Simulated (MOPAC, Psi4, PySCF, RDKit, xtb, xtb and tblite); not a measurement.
Internal rotation in SMILES C=CCC, singlet. Scanned: dihedral C1–C2–C3–C4; all other coordinates were relaxed at GFN2-xTB. Points at φ and −φ are mirror images.

Geometry of the scan point at 90° (Å):
```
12

C      1.9728     0.0771    -0.0624
C      0.8036    -0.1602     0.5014
C     -0.4321    -0.5363    -0.2577
C     -0.5316    -2.0568    -0.4014
H      2.8526     0.3057     0.5148
H      2.0949     0.0707    -1.1337
H      0.7110    -0.1576     1.5799
H     -1.3166    -0.1623     0.2613
H     -0.4028    -0.0891    -1.2538
H     -1.4330    -2.3291    -0.9457
H     -0.5620    -2.5312     0.5772
H      0.3313    -2.4399    -0.9409
```

GFN2-xTB (xtb and tblite); MMFF94 // GFN2-xTB (RDKit); B3LYP/def2-TZVP // GFN2-xTB (Psi4); B3LYP-D3(BJ)/def2-TZVP // GFN2-xTB (Psi4); PBE/def2-TZVP // GFN2-xTB (Psi4); PBE-D3(BJ)/def2-TZVP // GFN2-xTB (Psi4); wB97X-D/def2-TZVP // GFN2-xTB (Psi4); MP2/cc-pVTZ = DF-MP2 (frozen core)/cc-pVTZ // GFN2-xTB in Psi4 1.11; HF/cc-pVTZ // GFN2-xTB (Psi4); AM1, restricted, heats of formation // GFN2-xTB (MOPAC); PM6, restricted, heats of formation // GFN2-xTB (MOPAC); GFN1-xTB // GFN2-xTB (xtb); RKS-B3LYP/6-31G* = PySCF with restricted B3LYP/6-31G*, spherical d // GFN2-xTB; RKS-B3LYP/LANL2DZ = restricted B3LYP/LANL2DZ // GFN2-xTB in PySCF; RKS-B3LYP/3-21G = PySCF with restricted B3LYP/3-21G // GFN2-xTB; RHF/6-31G* = restricted Hartree-Fock/6-31G*, spherical d // GFN2-xTB in PySCF.

Least-squares fit of E(φ) = a0 + Σ (a_n cos nφ + b_n sin nφ), n = 1 to 4, to the 24 scan points, in kcal/mol above the lowest point of each profile (levels whose profile four harmonics don't fit are not listed):

| method | a0 | a1 | b1 | a2 | b2 | a3 | b3 | a4 | b4 | rms of fit |
|---|---|---|---|---|---|---|---|---|---|---|
| GFN2-xTB | 0.82 | 0.44 | 0.00 | 0.15 | 0.00 | -0.60 | 0.00 | -0.09 | 0.00 | 0.05 |
| MMFF94 | 1.14 | 0.06 | 0.00 | 0.17 | 0.00 | -1.02 | 0.00 | 0.02 | 0.00 | 0.01 |
| B3LYP/def2-TZVP | 1.18 | 0.33 | 0.00 | 0.04 | 0.00 | -1.09 | 0.00 | -0.08 | 0.00 | 0.04 |
| B3LYP-D3(BJ)/def2-TZVP | 1.07 | 0.14 | 0.00 | 0.04 | 0.00 | -1.07 | 0.00 | -0.08 | 0.00 | 0.05 |
| PBE/def2-TZVP | 1.10 | 0.23 | 0.00 | -0.01 | 0.00 | -1.09 | 0.00 | -0.09 | 0.00 | 0.05 |
| PBE-D3(BJ)/def2-TZVP | 1.10 | 0.12 | 0.00 | -0.01 | 0.00 | -1.08 | 0.00 | -0.10 | 0.00 | 0.05 |
| wB97X-D/def2-TZVP | 1.11 | 0.10 | 0.00 | -0.02 | 0.00 | -1.05 | 0.00 | -0.09 | 0.00 | 0.05 |
| MP2/cc-pVTZ | 1.10 | 0.10 | 0.00 | 0.16 | 0.00 | -1.09 | 0.00 | -0.11 | 0.00 | 0.06 |
| HF/cc-pVTZ | 1.38 | 0.44 | 0.00 | 0.08 | 0.00 | -1.20 | 0.00 | -0.07 | 0.00 | 0.04 |
| AM1 | 0.63 | 0.57 | 0.00 | -0.09 | 0.00 | -0.30 | 0.00 | 0.00 | 0.00 | 0.02 |
| PM6 | 0.51 | 0.53 | 0.00 | -0.05 | 0.00 | -0.08 | 0.00 | 0.01 | 0.00 | 0.01 |
| GFN1-xTB | 0.59 | 0.18 | 0.00 | 0.23 | 0.00 | -0.42 | 0.00 | -0.03 | 0.00 | 0.03 |
| RKS-B3LYP/6-31G* | 1.20 | 0.28 | 0.00 | 0.10 | 0.00 | -1.10 | 0.00 | -0.07 | 0.00 | 0.05 |
| RKS-B3LYP/LANL2DZ | 1.01 | 0.35 | 0.00 | -0.07 | 0.00 | -0.95 | 0.00 | -0.07 | 0.00 | 0.04 |
| RKS-B3LYP/3-21G | 1.14 | 0.23 | 0.00 | 0.27 | 0.00 | -1.00 | 0.00 | -0.10 | 0.00 | 0.05 |
| RHF/6-31G* | 1.33 | 0.41 | 0.00 | 0.15 | 0.00 | -1.12 | 0.00 | -0.06 | 0.00 | 0.04 |
